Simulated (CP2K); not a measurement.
**BLYP-D3(BJ)/DZVP-MOLOPT-SR-GTH (core potential) run of C3H5Cl (allyl chloride)**

What is the vertical singlet–triplet gap of C3H5Cl (allyl chloride) at BLYP-D3(BJ)/DZVP-MOLOPT-SR-GTH (core potential)? 

The results are computed with CP2K 2026.2.

1 further run of the same task is left out (set aside as unsound or not needed).

## 1. The molecule

C3H5Cl: 9 atoms, total charge 0, spin state singlet. As SMILES, `C=CCCl`. The coordinates come from a PBE0-D4/def2-TZVP relaxation. This is one conformer, not always the lowest.

Bond lengths: C1–C2 1.325 Å, C2–C3 1.483 Å, C3–Cl4 1.795 Å, C1–H5 1.083 Å, C1–H6 1.085 Å, C2–H7 1.087 Å, C3–H8 1.089 Å, C3–H9 1.090 Å. Some angles: C1–C2–C3 123.4°, C2–C3–Cl4 111.0°, C1–C2–H7 120.5°, C3–C2–H7 116.1°, C2–C1–H5 121.5°, C2–C1–H6 121.4°, C2–C3–H8 111.7°, C2–C3–H9 111.8°, Cl4–C3–H8 107.1°, Cl4–C3–H9 105.6°.

## 2. A single-point energy at BLYP-D3(BJ)/DZVP-MOLOPT-SR-GTH (core potential)

The input, molecule.inp:

```
&GLOBAL
  PROJECT_NAME molecule
  RUN_TYPE ENERGY
  PRINT_LEVEL MEDIUM
&END GLOBAL

&FORCE_EVAL
  METHOD QS
  &DFT
    BASIS_SET_FILE_NAME BASIS_MOLOPT
    POTENTIAL_FILE_NAME GTH_POTENTIALS
    ! Quickstep
    &QS
      METHOD GPW
      EPS_DEFAULT 1.0E-10
    &END QS
    &MGRID
      CUTOFF 400
      REL_CUTOFF 50
      NGRIDS 4
    &END MGRID
    ! cluster boundary conditions
    &POISSON
      PERIODIC NONE
      POISSON_SOLVER MULTIPOLE
    &END POISSON
    ! SCF settings
    &SCF
      SCF_GUESS ATOMIC
      EPS_SCF 1.0E-06
      MAX_SCF 150
      ADDED_MOS 3
      &DIAGONALIZATION
        ALGORITHM STANDARD
      &END DIAGONALIZATION
      &MIXING
        METHOD DIRECT_P_MIXING
        ALPHA 0.4
      &END MIXING
    &END SCF
    ! functional
    &XC
      &XC_FUNCTIONAL BLYP
      &END XC_FUNCTIONAL
      &VDW_POTENTIAL
        POTENTIAL_TYPE PAIR_POTENTIAL
        &PAIR_POTENTIAL
          TYPE DFTD3(BJ)
          PARAMETER_FILE_NAME dftd3.dat
          REFERENCE_FUNCTIONAL BLYP
          R_CUTOFF 15
        &END PAIR_POTENTIAL
      &END VDW_POTENTIAL
    &END XC
    ! extra output
    &PRINT
      &MOMENTS
        PERIODIC F
        REFERENCE COM
        MAX_MOMENT 1
      &END MOMENTS
      &MO ON
        ENERGIES T
        OCCUPATION_NUMBERS T
        NDIGITS 6
        &EACH
          QS_SCF 0
        &END EACH
        ADD_LAST NUMERIC
      &END MO
      &HIRSHFELD OFF
      &END HIRSHFELD
    &END PRINT
  &END DFT
  &SUBSYS
    &CELL
      ABC 9.3 11.5 9.4
      PERIODIC NONE
    &END CELL
    &COORD
      UNIT bohr
      C     -0.5581306     2.4853489    -0.8460304
      C      0.6995955     0.3236723    -0.7336673
      C      0.1515371    -1.6847097     1.1422639
      Cl    -0.7422655    -4.5728916    -0.3954441
      H     -0.0836015     3.9288162    -2.2181605
      H     -2.1086131     2.8886731     0.4349205
      H      2.2306705    -0.0589406    -2.0471592
      H     -1.3990398    -1.1602729     2.3895965
      H      1.8098663    -2.1496957     2.2737185
    &END COORD
    &TOPOLOGY
      &CENTER_COORDINATES
      &END CENTER_COORDINATES
    &END TOPOLOGY
    &KIND C
      BASIS_SET DZVP-MOLOPT-SR-GTH-q4
      POTENTIAL GTH-BLYP-q4
    &END KIND
    &KIND Cl
      BASIS_SET DZVP-MOLOPT-SR-GTH-q7
      POTENTIAL GTH-BLYP-q7
    &END KIND
    &KIND H
      BASIS_SET DZVP-MOLOPT-SR-GTH-q1
      POTENTIAL GTH-BLYP-q1
    &END KIND
  &END SUBSYS
&END FORCE_EVAL
```

The run is started by

```
$ OMP_NUM_THREADS=1 cp2k.psmp molecule.inp > molecule.out
```

The log of the run:

```text
CP2K| version string:                                       CP2K version 2026.2
[...]
 GLOBAL| Method name                                                        CP2K
[...]
 GLOBAL| Run type                                                         ENERGY
[...]
 DFT| Spin restricted Kohn-Sham (RKS) calculation                            RKS
 DFT| Multiplicity                                                             1
[...]
 DFT| Charge                                                                   0
[...]
 FUNCTIONAL| BECKE88:
 FUNCTIONAL| LYP:
[...]
 QS| Method:                                                                 GPW
[...]
 QS| Density cutoff [a.u.]:                                                200.0
[...]
 QS| Relative density cutoff [a.u.]:                                        25.0
[...]
                             - Atoms:                                          9
[...]
                             - Spherical basis functions:                     77
[...]
 Number of electrons:                                                         24
[...]
     1 P_Mix/Diag. 0.40E+00    1.0     0.89407434       -34.0367475881 -3.40E+01
[...]
    14 DIIS/Diag.  0.56E-06    1.0     0.00000042       -34.8899118727 -9.45E-13
  *** SCF run converged in    14 steps ***
[...]
  Overlap energy of the core charge distribution:               0.00000273416766
  Self energy of the core charge distribution:                -80.81910476492494
  Core Hamiltonian energy:                                     22.91113147870035
  Hartree energy:                                              32.84986283427421
  Exchange-correlation energy:                                 -9.81808629078192
  Dispersion energy:                                           -0.01371786411034
  Total energy:                                               -34.88991187267498
[...]
                     Mulliken Population Analysis
 #  Atom  Element  Kind  Atomic population                           Net charge
       1     C        1          4.085919                             -0.085919
       2     C        1          3.977587                              0.022413
       3     C        1          4.171033                             -0.171033
       4     Cl       2          7.070347                             -0.070347
       5     H        3          0.954302                              0.045698
       6     H        3          0.959401                              0.040599
       7     H        3          0.949654                              0.050346
       8     H        3          0.918664                              0.081336
       9     H        3          0.913092                              0.086908
 # Total charge                             24.000000                 -0.000000
[...]
  Dipole moment [Debye]
    X=  0.4664612E+00 Y=  0.1538569E+01 Z=  0.6520258E+00  Total=      1.7349118
 ENERGY| Total FORCE_EVAL ( QS ) energy [hartree]            -34.889911872674979
[...]
```

Run time: 16 s. Hardware: 1 thread of Arm Neoverse V1, shared host; peak memory 0.87 GiB.

## 3. The triplet at the same level

The input, molecule.xyz:

```xyz
9

C     -0.295350     1.315190    -0.447700
C      0.370210     0.171280    -0.388240
C      0.080190    -0.891510     0.604460
Cl    -0.392790    -2.419870    -0.209260
H     -0.044240     2.079040    -1.173800
H     -1.115830     1.528620     0.230150
H      1.180420    -0.031190    -1.083310
H     -0.740340    -0.613990     1.264520
H      0.957740    -1.137570     1.203200
```

The input, molecule.inp:

```
&GLOBAL
  PROJECT molecule
  RUN_TYPE ENERGY
  PRINT_LEVEL MEDIUM
&END GLOBAL

&FORCE_EVAL
  METHOD Quickstep
  &DFT
    BASIS_SET_FILE_NAME BASIS_MOLOPT
    POTENTIAL_FILE_NAME GTH_POTENTIALS
    CHARGE 0
    MULTIPLICITY 3
    UNRESTRICTED_KOHN_SHAM T
    &QS
      METHOD GPW
      EPS_DEFAULT 1.0E-10
    &END QS
    &MGRID
      CUTOFF 400
      REL_CUTOFF 50
      NGRIDS 4
    &END MGRID
    &POISSON
      PERIODIC NONE
      POISSON_SOLVER MULTIPOLE
    &END POISSON
    &SCF
      SCF_GUESS ATOMIC
      EPS_SCF 1.0E-06
      MAX_SCF 40
      &OT ON
        MINIMIZER DIIS
        PRECONDITIONER FULL_ALL
      &END OT
      &OUTER_SCF
        EPS_SCF 1.0E-06
        MAX_SCF 8
      &END OUTER_SCF
    &END SCF
    &XC
      &XC_FUNCTIONAL BLYP
      &END XC_FUNCTIONAL
      &VDW_POTENTIAL
        POTENTIAL_TYPE PAIR_POTENTIAL
        &PAIR_POTENTIAL
          TYPE DFTD3(BJ)
          PARAMETER_FILE_NAME dftd3.dat
          REFERENCE_FUNCTIONAL BLYP
          R_CUTOFF 15
        &END PAIR_POTENTIAL
      &END VDW_POTENTIAL
    &END XC
    &PRINT
      &MOMENTS
        PERIODIC F
        REFERENCE COM
        MAX_MOMENT 1
      &END MOMENTS
      &MO_CUBES
        NLUMO 1
        NHOMO -1
        WRITE_CUBE F
      &END MO_CUBES
      &HIRSHFELD OFF
      &END HIRSHFELD
    &END PRINT
  &END DFT
  &SUBSYS
    &CELL
      ABC [angstrom] 9.3 11.5 9.4
      PERIODIC NONE
    &END CELL
    &TOPOLOGY
      COORD_FILE_NAME molecule.xyz
      COORD_FILE_FORMAT XYZ
      &CENTER_COORDINATES
      &END CENTER_COORDINATES
    &END TOPOLOGY
    &KIND C
      BASIS_SET DZVP-MOLOPT-SR-GTH-q4
      POTENTIAL GTH-BLYP-q4
    &END KIND
    &KIND Cl
      BASIS_SET DZVP-MOLOPT-SR-GTH-q7
      POTENTIAL GTH-BLYP-q7
    &END KIND
    &KIND H
      BASIS_SET DZVP-MOLOPT-SR-GTH-q1
      POTENTIAL GTH-BLYP-q1
    &END KIND
  &END SUBSYS
&END FORCE_EVAL
```

The run is started by

```
$ OMP_NUM_THREADS=1 cp2k.psmp -i molecule.inp > molecule.out 2>&1
```

The log of the run, shortened:

```text
CP2K| version string:                                       CP2K version 2026.2
[...]
 GLOBAL| Method name                                                        CP2K
[...]
 GLOBAL| Run type                                                         ENERGY
[...]
 DFT| Spin unrestricted (spin-polarized) Kohn-Sham calculation               UKS
 DFT| Multiplicity                                                             3
[...]
 DFT| Charge                                                                   0
[...]
 FUNCTIONAL| BECKE88:
 FUNCTIONAL| LYP:
[...]
 QS| Method:                                                                 GPW
[...]
 QS| Density cutoff [a.u.]:                                                200.0
[...]
 QS| Relative density cutoff [a.u.]:                                        25.0
[...]
                             - Atoms:                                          9
[...]
                             - Spherical basis functions:                     77
[...]
 Number of electrons:                                                         13
[...]
     1 OT DIIS     0.15E+00    2.0     0.11528347       -31.6980186473 -3.17E+01
[...]
    17 OT DIIS     0.15E+00    2.2     0.00000073       -34.7324922449 -1.04E-09
  *** SCF run converged in    17 steps ***
[...]
  Overlap energy of the core charge distribution:               0.00000273416671
  Self energy of the core charge distribution:                -80.81910476492494
  Core Hamiltonian energy:                                     23.24318430490804
  Hartree energy:                                              32.74034092389533
  Exchange-correlation energy:                                 -9.88319757884678
  Dispersion energy:                                           -0.01371786406941
  Total energy:                                               -34.73249224487105
[...]
                     Mulliken Population Analysis
 #  Atom  Element  Kind  Atomic population (alpha,beta) Net charge  Spin moment
       1     C        1         2.528832     1.556579    -0.085410     0.972253
       2     C        1         2.410124     1.554455     0.035421     0.855669
       3     C        1         2.098820     2.090309    -0.189129     0.008511
[...]
  Dipole moment [Debye]
    X=  0.5398321E+00 Y=  0.1707585E+01 Z=  0.5792769E+00  Total=      1.8822398
[...]
 HOMO - LUMO gap [eV] :    1.247067
 ENERGY| Total FORCE_EVAL ( QS ) energy [hartree]            -34.732492244871054
[...]
```

Run time: 2.1 min. Hardware: 1 thread of Arm Neoverse V1, shared host; peak memory 1.1 GiB.

## 4. What came out

At BLYP-D3(BJ)/DZVP-MOLOPT-SR-GTH (core potential):

| quantity | value |
| --- | --- |
| singlet: total energy | -34.88991 Eh |
| singlet: dipole moment | 1.73 D |
| singlet: HOMO energy | -6.37 eV |
| singlet: LUMO energy | -1.03 eV |
| singlet: HOMO–LUMO gap | 5.33 eV |
| singlet: dispersion energy | -36.02 kJ/mol |
| triplet: total energy | -34.73249 Eh |
| triplet: dipole moment | 1.88 D |
| triplet: HOMO energy (highest over α and β) | -2.17 eV |
| triplet: dispersion energy | -36.02 kJ/mol |
| triplet: ⟨S²⟩ | 2.006 |
| vertical energy of the triplet above the singlet | 4.284 eV |

What this shows: At this shape the triplet lies 4.28 eV (99 kcal/mol) above the singlet.
